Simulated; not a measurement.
Someone proposes this structure and relaxes it. Hydrogen cyanide, multiplicity 1.

```xyz
3

C      0.0065    -0.0081     0.0372
N      1.0934     0.0228    -0.0141
H     -1.0999    -0.0147    -0.0231
```
Charge 0, spin multiplicity 1.

Where does a relaxation with PBE/6-31G, unrestricted as run take it?

After 6 energy evaluations the energy has fallen by 58.7 kJ/mol and the intended bonds are there. The end point (C∞v): minimum.

Final geometry:
```xyz
3

C     -0.0350    -0.0006    -0.0001
N      1.1453     0.0200     0.0028
H     -1.1103    -0.0194    -0.0027
```

No other multiplicity that converged ends lower. At the end point <S²> = 0.00. Bonds are judged by distance (1.2 times the sum of covalent radii, 1.32 for bridging hydrogen, 1.5 where pieces are held stiffly; atoms across a flat four-ring of two O, N, S or halogen bridges, and doubly bridged s-block atoms, are not joined).

The first relaxation and Hessian took roughly 7 core-seconds.
